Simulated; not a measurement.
A made-up structure of C₂H₄OS, closed shell:

C1  (-0.617, 0.869, -0.474)
C2  (0.250, 0.069, 0.133)
O3  (1.583, 0.306, 0.095)
S4  (-0.180, -1.341, 1.123)
H5  (-0.255, 1.671, -1.104)
H6  (-1.681, 0.745, -0.338)
H7  (2.053, -0.522, 0.243)
H8  (-0.223, 1.776, -0.094)
(Å)

It is relaxed with PBE-D4/def2-SVP and then PBE0-D4/def2-TZVP. Atoms count as bonded within 1.22 times the sum of their covalent radii (H–H: 0.88 Å). The end point is not checked to be a true minimum.

Task: Does its bonding change? (Judge from chemistry; the calculation decides.)

Result: The calculation gives: No: no bond forms or breaks.

Where it ends: The first stage lowers the energy by 2.81 eV in 8 steps. It ends as C₂H₄OS (CC(O)=S):
C1  (-0.561, 1.078, -0.362)
C2  (0.300, -0.012, 0.173)
O3  (1.591, 0.281, 0.028)
S4  (-0.217, -1.396, 0.854)
H5  (-0.331, 1.237, -1.419)
H6  (-1.612, 0.835, -0.242)
H7  (2.094, -0.463, 0.393)
H8  (-0.331, 2.011, 0.160)
(Å)

For scale, one of the runs: PBE0-D4/def2-TZVP relaxation, 154 basis functions, launched by `dft run in.yaml --threads 2 --pin off --events-out ev --progress --plain --max-ram 4352MiB`. Hardware: 2 CPU threads of an Arm Neoverse V2, shared host. Wall time about 40 s.
